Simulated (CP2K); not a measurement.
# One shape, several levels: doublet [CO2]+

Aim: a comparison of 5 runs (UHF/STO-3G, AM1, DFTB2, GFN1-xTB, PM3) of doublet [CO2]+. 

The calculation is run with CP2K 2026.2.

15 further runs of the same task are left out: 11 that didn't finish, 4 set aside as unsound or not needed.

## Step 1: Starting point

[CO2]+: 3 atoms, total charge +1, spin state doublet. As SMILES of the parent species, `O=C=O`. The coordinates come from a PBE0-D4/def2-TZVP relaxation. That shape belongs to the parent species and isn't relaxed for this state.

Bond lengths: O1–C2 1.157 Å, C2–O3 1.157 Å. Angles: O1–C2–O3 180.0°.

## Step 2: A single-point energy at UHF/STO-3G (run 1)

File run.inp:

```
&GLOBAL
  PROJECT_NAME run
  RUN_TYPE ENERGY
  PRINT_LEVEL MEDIUM
&END
&FORCE_EVAL
  METHOD QS
  &DFT
    BASIS_SET_FILE_NAME ./sto_3g.basis
    POTENTIAL_FILE_NAME POTENTIAL
    CHARGE 1
    MULTIPLICITY 2
    UNRESTRICTED_KOHN_SHAM T
    &QS
      METHOD GAPW
      EPS_DEFAULT 1.0E-10
    &END
    &MGRID
      CUTOFF 280
      REL_CUTOFF 50
      NGRIDS 4
    &END
    &POISSON
      PERIODIC NONE
      POISSON_SOLVER MULTIPOLE
    &END
    &SCF
      SCF_GUESS ATOMIC
      EPS_SCF 1.0E-07
      MAX_SCF 80
      ADDED_MOS 5
      &DIAGONALIZATION
        ALGORITHM STANDARD
      &END
      &MIXING
        METHOD DIRECT_P_MIXING
        ALPHA 0.4
      &END
    &END
    &XC
      &XC_FUNCTIONAL NONE
      &END
      &HF
        FRACTION 1
        &SCREENING
          EPS_SCHWARZ 1.0E-10
          SCREEN_ON_INITIAL_P F
        &END
        &INTERACTION_POTENTIAL
          POTENTIAL_TYPE COULOMB
        &END
        &MEMORY
          MAX_MEMORY 1050
        &END
      &END
    &END
    &PRINT
      &MOMENTS
        PERIODIC F
        REFERENCE COM
        MAX_MOMENT 1
      &END
      &MO ON
        ENERGIES T
        OCCUPATION_NUMBERS T
        NDIGITS 6
        &EACH
          QS_SCF 0
        &END
        ADD_LAST NUMERIC
      &END
      &LOWDIN ON
      &END
      &HIRSHFELD OFF
      &END
    &END
  &END
  &SUBSYS
    &CELL
      ABC [angstrom] 7.7 9.2 7.2
      PERIODIC NONE
    &END
    &COORD
      UNIT bohr
      O      0.7022600    -2.0633920     0.1667305
      C      0.0002268     0.0000945     0.0001323
      O     -0.7025057     2.0632975    -0.1668439
    &END
    &TOPOLOGY
      &CENTER_COORDINATES
      &END
    &END
    &KIND O
      BASIS_SET STO-3G
      POTENTIAL ALL
      LEBEDEV_GRID 194
      RADIAL_GRID 100
    &END
    &KIND C
      BASIS_SET STO-3G
      POTENTIAL ALL
      LEBEDEV_GRID 194
      RADIAL_GRID 100
    &END
  &END
&END
```

Launch:

```sh
$ OMP_NUM_THREADS=1 cp2k.psmp run.inp > run.out
```

Log:

```text
CP2K| version string:                                       CP2K version 2026.2
[...]
 GLOBAL| Method name                                                        CP2K
[...]
 GLOBAL| Run type                                                         ENERGY
[...]
 DFT| Spin unrestricted (spin-polarized) Kohn-Sham calculation               UKS
 DFT| Multiplicity                                                             2
[...]
 DFT| Charge                                                                   1
[...]
 QS| Method:                                                                GAPW
[...]
 QS| Density cutoff [a.u.]:                                                140.0
[...]
 QS| Relative density cutoff [a.u.]:                                        25.0
[...]
                             - Atoms:                                          3
[...]
                             - Spherical basis functions:                     15
[...]
 Number of electrons:                                                         11
[...]
     1 P_Mix/Diag. 0.40E+00    0.3     0.74453794      -179.9814535598 -1.80E+02
[...]
    23 DIIS/Diag.  0.11E-05    0.2     0.00000007      -184.7244794660 -1.85E-12
  *** SCF run converged in    23 steps ***
[...]
  Overlap energy of the core charge distribution:               0.00001414517026
  Self energy of the core charge distribution:               -174.93298707478829
  Core Hamiltonian energy:                                    -20.44692859182202
  Hartree energy:                                              34.83304860042290
  Exchange-correlation energy:                                  0.00000000000000
  Hartree-Fock Exchange energy:                               -21.19343942765684
[...]
 ENERGY| Total FORCE_EVAL ( QS ) energy [hartree]           -184.724479465987258
[...]
```

Wall time 5.7 s (1 thread of Arm Neoverse V1, shared host); peak memory 0.34 GiB.

## Step 3: A single-point energy at AM1 (run 2)

File calc.inp:

```
&GLOBAL
  PROJECT calc
  RUN_TYPE ENERGY
  PRINT_LEVEL MEDIUM
&END GLOBAL
&FORCE_EVAL
  METHOD Quickstep
  &DFT
    CHARGE 1
    MULTIPLICITY 2
    SPIN_POLARIZED T
    &QS
      METHOD AM1
      EPS_DEFAULT 1.0E-10
      &SE
        &COULOMB
          CUTOFF [angstrom] 50
          RC_RANGE [angstrom] 0
        &END COULOMB
        &EXCHANGE
          CUTOFF [angstrom] 50
          RC_RANGE [angstrom] 0
        &END EXCHANGE
      &END SE
    &END QS
    &POISSON
      PERIODIC NONE
      POISSON_SOLVER ANALYTIC
    &END POISSON
    &SCF
      SCF_GUESS ATOMIC
      EPS_SCF 1.0E-06
      MAX_SCF 150
      ADDED_MOS 8
      &DIAGONALIZATION
        ALGORITHM STANDARD
      &END DIAGONALIZATION
      &MIXING
        METHOD DIRECT_P_MIXING
        ALPHA 0.4
      &END MIXING
    &END SCF
    &PRINT
      &MOMENTS
        PERIODIC F
        REFERENCE COM
        MAX_MOMENT 1
      &END MOMENTS
      &MO ON
        ENERGIES T
        OCCUPATION_NUMBERS T
        NDIGITS 6
        &EACH
          QS_SCF 0
        &END EACH
        ADD_LAST NUMERIC
      &END MO
      &HIRSHFELD OFF
      &END HIRSHFELD
    &END PRINT
  &END DFT
  &SUBSYS
    &CELL
      ABC [angstrom] 16.7 18.2 16.2
      PERIODIC NONE
    &END CELL
    &COORD
      O      8.721685     8.008125     8.188260
      C      8.350185     9.100075     8.100100
      O      7.978315    10.191875     8.011740
    &END COORD
  &END SUBSYS
&END FORCE_EVAL
```

Launch:

```sh
$ OMP_NUM_THREADS=1 cp2k.psmp -i calc.inp > calc.out 2>&1
```

Log:

```text
CP2K| version string:                                       CP2K version 2026.2
[...]
 GLOBAL| Method name                                                        CP2K
[...]
 GLOBAL| Run type                                                         ENERGY
[...]
 *** WARNING in qs_environment.F:2191 :: More ADDED_MOs requested for beta ***
 *** spin than available.                                                  ***
[...]
                             - Atoms:                                          3
[...]
                             - Spherical basis functions:                     12
[...]
 Number of electrons:                                                          8
[...]
     1 P_Mix/Diag. 0.40E+00    0.0     0.32288438       -23.6636263390 -2.37E+01
[...]
    14 DIIS/Diag.  0.41E-06    0.0     0.00000081       -27.7785806625 -2.23E-11
  *** SCF run converged in    14 steps ***
  Core-core repulsion energy [eV]:                            681.79494947257149
  Core Hamiltonian energy [eV]:                             -1188.23777802823952
  Two-electron integral energy [eV]:                         -498.90158568406326
  Electronic energy [eV]:                                   -1437.68857087027095
  Total energy [eV]:                                         -755.89362139769958
  Atomic reference energy [eV]:                               765.59077014586899
  Heat of formation [kcal/mol]:                               223.62158025769685
[...]
 SE_DIPOLE| Moment [Debye]         -0.00037142      -0.00012966      -0.00019887
 SE_DIPOLE| Derivative [a.u.]       0.00000000       0.00000000       0.00000000
 ENERGY| Total FORCE_EVAL ( QS ) energy [hartree]            -27.778580662503682
[...]
```

It took 0.3 s on 1 thread of Arm Neoverse V1, shared host.

Runs 3 to 4 aren't shown in full; the table further down has their settings and results.

## Step 4: The energy at PM3 (run 5)

File molecule.xyz:

```xyz
3

O      0.371620    -1.091900     0.088230
C      0.000120     0.000050     0.000070
O     -0.371750     1.091850    -0.088290
```

File job.inp:

```
&GLOBAL
  PROJECT job
  RUN_TYPE ENERGY
  PRINT_LEVEL MEDIUM
&END GLOBAL

&FORCE_EVAL
  METHOD QS
  &DFT
    CHARGE 1
    MULTIPLICITY 2
    SPIN_POLARIZED T
    &QS
      METHOD PM3
      EPS_DEFAULT 1.0E-10
      &SE
        &COULOMB
          CUTOFF [angstrom] 50
          RC_RANGE [angstrom] 0
        &END COULOMB
        &EXCHANGE
          CUTOFF [angstrom] 50
          RC_RANGE [angstrom] 0
        &END EXCHANGE
      &END SE
    &END QS
    ! isolated system
    &POISSON
      PERIODIC NONE
      POISSON_SOLVER ANALYTIC
    &END POISSON
    &SCF
      SCF_GUESS ATOMIC
      EPS_SCF 1.0E-07
      MAX_SCF 150
      ADDED_MOS 4
      &DIAGONALIZATION
        ALGORITHM STANDARD
      &END DIAGONALIZATION
      &MIXING
        METHOD DIRECT_P_MIXING
        ALPHA 0.4
      &END MIXING
    &END SCF
    ! extra output
    &PRINT
      &MOMENTS
        PERIODIC F
        REFERENCE COM
        MAX_MOMENT 1
      &END MOMENTS
      &MO ON
        ENERGIES T
        OCCUPATION_NUMBERS T
        NDIGITS 6
        &EACH
          QS_SCF 0
        &END EACH
        ADD_LAST NUMERIC
      &END MO
      &HIRSHFELD OFF
      &END HIRSHFELD
    &END PRINT
  &END DFT
  &SUBSYS
    ! vacuum box
    &CELL
      ABC 8.7 10.2 8.2
      PERIODIC NONE
    &END CELL
    &TOPOLOGY
      COORD_FILE_NAME molecule.xyz
      COORD_FILE_FORMAT XYZ
      &CENTER_COORDINATES
      &END CENTER_COORDINATES
    &END TOPOLOGY
  &END SUBSYS
&END FORCE_EVAL
```

Launch:

```sh
$ OMP_NUM_THREADS=1 cp2k.psmp -i job.inp > job.out 2>&1
```

Log:

```text
CP2K| version string:                                       CP2K version 2026.2
[...]
 GLOBAL| Method name                                                        CP2K
[...]
 GLOBAL| Run type                                                         ENERGY
[...]
                             - Atoms:                                          3
[...]
                             - Spherical basis functions:                     12
[...]
 Number of electrons:                                                          8
[...]
     1 P_Mix/Diag. 0.40E+00    0.0     0.31651362       -21.5384728576 -2.15E+01
[...]
    15 DIIS/Diag.  0.54E-07    0.0     0.00000005       -25.4889519364 -1.06E-12
  *** SCF run converged in    15 steps ***
  Core-core repulsion energy [eV]:                            673.77250273438403
  Core Hamiltonian energy [eV]:                             -1085.16194454356059
  Two-electron integral energy [eV]:                         -564.40042686784375
  Electronic energy [eV]:                                   -1367.36215797748241
  Total energy [eV]:                                         -693.58965524309838
  Atomic reference energy [eV]:                               702.49026614586899
  Heat of formation [kcal/mol]:                               205.25297971861946
[...]
 SE_DIPOLE| Moment [Debye]         -0.00042079      -0.00014855      -0.00022546
 SE_DIPOLE| Derivative [a.u.]       0.00000000       0.00000000       0.00000000
 ENERGY| Total FORCE_EVAL ( QS ) energy [hartree]            -25.488951936414850
[...]
```

Wall time 0.32 s (1 thread of Arm Neoverse V1, shared host).

## Step 5: All runs side by side

| run | level | scheme | SCF convergence threshold | energy (Eh) | HOMO energy (eV) | LUMO energy (eV) | wall time |
| --- | --- | --- | --- | --- | --- | --- | --- |
| 1 | UHF/STO-3G | GAPW | 1e-07 | -184.724479 | -23.11 | -7.75 | 5.7 s |
| 2 | AM1 | – | 1e-06 | -27.778581 | -22.18 | -12.71 | 0.3 s |
| 3 | DFTB2 | – | 1e-06 | -7.900203 | – | – | 0.77 s |
| 4 | GFN1-xTB | – | 1e-07 | -10.742090 | -27.29 | – | 0.67 s |
| 5 | PM3 | – | 1e-07 | -25.488952 | -21.46 | -12.25 | 0.32 s |

## Step 6: What came out

| quantity | value |
| --- | --- |
| run 5: total energy | -25.48895 Eh |
| run 5: HOMO energy (highest over α and β) | -21.46 eV |
| run 5: LUMO energy (lowest over α and β) | -12.25 eV |
| run 5: heat of formation | 205.3 kcal/mol |

**Reading.** In run 1 the basis is minimal, so the values are rough. Spin contamination of the reference: run 1 ⟨S²⟩ = 0.97. Force-field and semi-empirical energies have zeros of their own, so their totals don't compare. All runs together took 7.8 s, the longest 5.7 s.
